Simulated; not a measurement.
Compare A (`C1=CCC=CC1`) with its isomer B (`C1CC2=C1CC2`).

Program: an electronic-structure code. Geometries: PBE0-D4/def2-TZVP. ΔE: electronic, gas phase. CBS: MP2 limit from def2 TZ/QZ plus the TZ coupled-cluster correction, frozen cores. Functionals use def2-TZVPP. B3LYP here is the variant with VWN-RPA as its local correlation; programs differ in this.

(1) Which is lower in electronic energy at CCSD(T)/CBS, and by how much? (An estimate is asked.)

(2) Give E(B) − E(A) in kJ/mol with ωB97M-V, B3LYP-D4, PBE-D4, MP2/def2-TZVPP, CCSD(T)/def2-SVP, BLYP-D4, CCSD(T)/def2-TZVPP. (An estimate is asked.)

(3) Does the order hold for the free energy at 298.15 K (harmonic terms from PBE0-D4)? (Best estimate.)

Largest T1 diagnostic: 0.011.

Results:

(1) The calculation gave: A, by 276.8 kJ/mol.

(2) The calculation gave: ωB97M-V 269.6, B3LYP-D4 290.4, PBE-D4 258.0, MP2/def2-TZVPP 264.8, CCSD(T)/def2-SVP 277.7, BLYP-D4 287.5, CCSD(T)/def2-TZVPP 275.0. None reverses the order clearly.

(3) The program gave: Yes: G(B) − G(A) = +271.1 kJ/mol.

Leaving LDA and LC-ωPBE aside and taking each functional with its dispersion term where it has one, the values, not all of them listed here, spread over 42.0 kJ/mol, from PBE-D4 to BHLYP-D4. The D4 term adds +6.4 kJ/mol with B3LYP and +3.3 kJ/mol with PBE0; it sums over pairs of atoms, weighted by their polarisabilities, and B3LYP, whose exchange is more repulsive, gets the larger term.

Wall-clock times of runs on species here (14 atoms): BLYP-D4/def2-TZVPP single point (2 runs), 1.6 to 2.8 s each; BHLYP-D4/def2-TZVPP single point (2 runs), 2.9 to 3.7 s each; B97M-V/def2-TZVPP single point (2 runs), 5.5 to 13 s each; CCSD(T)/def2-TZVPP single point (2 runs), 2.8 to 16 min each. They ran on 4 threads of Arm Neoverse V1 or Intel Xeon 6975P-C. The hosts were shared with other jobs. The program was a development build.
